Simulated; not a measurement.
**Worked example: C2H5F + C3H8O2 → C2H6O + C3H7FO**

Species: C2H5F `CCF`, singlet; C3H8O2 (1,2-propanediol) `CC(O)CO`, singlet; C2H6O (ethanol) `CCO`, singlet; C3H7FO `CC(O)CF`, singlet. The partners trade F for OH; both sit on C, so the bond types are kept.

Shapes, held fixed at every level: PBE0-D4/def2-TZVP. Flexible molecules stand in one conformer, not always the lowest. Programs: an electronic-structure code. Electronic energies: no zero-point or thermal term.

At CCSD(T)/CBS estimate; 1 Eh = 2625.50 kJ/mol:

```
species  energy (Eh)
  C2H5F  -178.901408
 C3H8O2  -269.315346
  C2H6O  -154.882558
 C3H7FO  -293.330574
```

Work out ΔE of the reaction at this level.


1. Products less reactants: (-154.882558) + (-293.330574) − [(-178.901408) + (-269.315346)] = 0.003622 Eh = +9.5 kJ/mol.

Other levels give +8.3 (PBE-D4/def2-TZVPP) to +9.0 kJ/mol (B2PLYP/def2-TZVPP). No measured value is set beside it here. The CBS estimate extrapolates MP2 from def2-TZVPP and def2-QZVPP and adds CCSD(T) − MP2 in the triple-zeta set, cores frozen.

Cost: 27 of the runs behind this (inputs of 8 to 13 atoms) needed 1.6 s to 3.8 min of wall time each (median 4.2 s), on 2 to 4 threads of Arm Neoverse V2 (where recorded). Some hosts were shared, and the program was a development build.
